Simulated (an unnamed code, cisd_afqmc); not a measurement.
Species: SiH4, charge 0, singlet. SiH4 (silane, SMILES [SiH4]).
B3LYP-D3(BJ)/def2-TZVP minimum from the unnamed code:
```
Si
H 1 1.4803
H 1 1.4803 2 109.47
H 1 1.4803 2 109.47 3 -120.00
H 1 1.4803 2 109.47 4 -120.00
```
Charge 0, spin multiplicity 1.

Atomisation energy term by term, kcal/mol (programs: unnamed code, cisd_afqmc). Radicals and triplets start from unrestricted determinants; spin-orbit coupling is neglected. Cores are frozen in correlated methods. Rows without X2C or -DK are non-relativistic. The Monte Carlo rows (phaseless AFQMC, CISD trial, step 0.005/hartree) carry one-sigma bars that omit the constraint's bias. Outlying blocks are dropped, and bars are widened where a walk drifts. Over all cases where full CI ran beside it in this data, AFQMC minus full CI had a median of +0.1 mEh and passed +0.4 mEh in a tenth of the cases. CBS(X,Y): correlation extrapolated as X^-3, Hartree-Fock from the larger set (Q,5: extrapolated as (X+1)exp(-9√X)). A bracket is a step between two methods taken in the basis named. 'core' is core correlation in cc-pwCVTZ (1s frozen past Ne), 'X2C' scalar relativity in cc-pVTZ-DK, both at CCSD(T). Where a partner has so few electrons that a lower coupled-cluster level is exact, that level stands in.

| term | basis | kcal/mol |
|---|---|---|
| Hartree-Fock | CBS(cc-pV(Q+d)Z,cc-pV(5+d)Z) | 256.99 |
| CCSD correlation | CBS(cc-pV(Q+d)Z,cc-pV(5+d)Z) | 66.87 |
| (T) | CBS(cc-pV(Q+d)Z,cc-pV(5+d)Z) | 0.94 |
| CCSDT(Q) - CCSD(T) | cc-pV(T+d)Z | 0.00 |
| CCSDTQ - CCSDT(Q) | cc-pV(D+d)Z | 0.00 |
| core correlation | cc-pwCVTZ | -0.28 |
| scalar relativity | X2C, cc-pVTZ-DK | -0.67 |
| minus zero-point energy | B3LYP-D3(BJ)/def2-TZVP, harmonic | -19.59 |
| sum: D0 |  | 304.3 |

The step beyond CCSD(T) by other levels: CCSDTQ in cc-pV(D+d)Z 0.11; AFQMC/CISD in cc-pV(D+d)Z 0.19 ± 0.06; CCSDT(Q) in cc-pV(D+d)Z 0.11; AFQMC/CISD in cc-pV(T+d)Z 0.08 ± 0.06 kcal/mol.
